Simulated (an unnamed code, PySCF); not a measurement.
Dimer: H2O (SMILES O) (first 3 atoms) with C2H2 (SMILES C#C); geometry from B3LYP-D3(BJ)/def2-TZVP, rigid monomers moved along the line of their centres of mass till O1···H6 is 1.94 Å.
(charge 0, multiplicity 1):
```json
[
 {"atom": "O", "x (Å)": "0.0845", "y (Å)": "-0.3113", "z (Å)": "-0.1099"},
 {"atom": "H", "x (Å)": "0.9437", "y (Å)": "-0.1383", "z (Å)": "-0.5090"},
 {"atom": "H", "x (Å)": "-0.5401", "y (Å)": "0.2448", "z (Å)": "-0.5874"},
 {"atom": "C", "x (Å)": "-0.0410", "y (Å)": "-0.1350", "z (Å)": "2.8872"},
 {"atom": "C", "x (Å)": "-0.0742", "y (Å)": "0.0106", "z (Å)": "4.0762"},
 {"atom": "H", "x (Å)": "-0.0097", "y (Å)": "-0.2582", "z (Å)": "1.8252"},
 {"atom": "H", "x (Å)": "-0.1048", "y (Å)": "0.1354", "z (Å)": "5.1308"}
]
```

Interaction energies are E(AB) − E(A) − E(B) at the monomers' geometry in the complex; basis-set methods are counterpoise corrected.

Correlated levels freeze the cores. CBS(a, b) extrapolates the correlation energy as X⁻³ and adds the Hartree–Fock energy of set b.

Codes used: unnamed code (Gaussian basis) for Hartree–Fock, density functionals and correlated methods; PySCF for the dispersion terms. Values without a source in brackets are computed.

The comparison value is -2.05 kcal/mol (CCSD(T)/CBS(aug-cc-pVDZ, aug-cc-pVTZ)). It is a level with limits of its own, not the exact answer.

Q: Order these levels by how close they come to the comparison value for the interaction energy, closest first: CCSD(T)/aug-cc-pVDZ, PBE/def2-TZVPPD, PBE0-D4/def2-TZVPPD. Give each level's value less the comparison value.

A: PBE/def2-TZVPPD (0.16 kcal/mol), PBE0-D4/def2-TZVPPD (-0.41 kcal/mol), CCSD(T)/aug-cc-pVDZ (0.76 kcal/mol)

The unnamed code is a program for electronic structure.
